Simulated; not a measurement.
`CC(N)(F)F` and `CC(O)(F)F` differ in one atom or group.

PBE0-D4/def2-TZVP geometries, multiplicity 1. Each molecule was computed in one conformer, which needn't be the lowest.

```csv
property,`CC(N)(F)F`
LUMO energy (PBE/def2-TZVPP) / eV,0.15
LUMO energy (B3LYP/def2-TZVPP) / eV,0.58
HOMO–LUMO gap (B3LYP/def2-TZVPP) / eV,8.56
HOMO–LUMO gap (ωB97M-V/def2-TZVPP) / eV,13.03
HOMO energy (B3LYP/def2-TZVPP) / eV,-7.98
LUMO energy (PBE0/def2-TZVPP) / eV,0.96
```

Task: Give the same properties after the change, and the shifts. (Estimate.)

Result: the program gave:
| property | `CC(O)(F)F` | shift |
| --- | --- | --- |
| LUMO energy (PBE/def2-TZVPP) / eV | 0.26 | 0.11 |
| LUMO energy (B3LYP/def2-TZVPP) / eV | 0.72 | 0.14 |
| HOMO–LUMO gap (B3LYP/def2-TZVPP) / eV | 10.21 | 1.65 |
| HOMO–LUMO gap (ωB97M-V/def2-TZVPP) / eV | 14.83 | 1.80 |
| HOMO energy (B3LYP/def2-TZVPP) / eV | -9.49 | -1.51 |
| LUMO energy (PBE0/def2-TZVPP) / eV | 1.14 | 0.18 |

With PBE0 the HOMO falls by 1.53 eV and the LUMO rises by 0.18 eV, so the gap widens by about 1.71 eV. PBE moves the HOMO by -1.26 eV and ωB97M-V by -1.59 eV. The zero-point energy changes by -32.9 kJ/mol with -3 modes.

Positive LUMOs are unbound, so they and the gaps depend on the basis.

B3LYP here is the variant with VWN-RPA as its local correlation; programs differ in this.

Wall-clock times of runs on species here (9 to 10 atoms): PBE0-D4/def2-TZVPP single point (2 runs), 1.1 to 3.9 s each; PBE0-D4/def2-TZVP vibrational analysis (2 runs), 48 s to 2.6 min each. They ran on 2 to 4 threads of Arm Neoverse V1 or Intel Xeon 6975P-C. The hosts were shared, so the times are rough. The program was a development build.
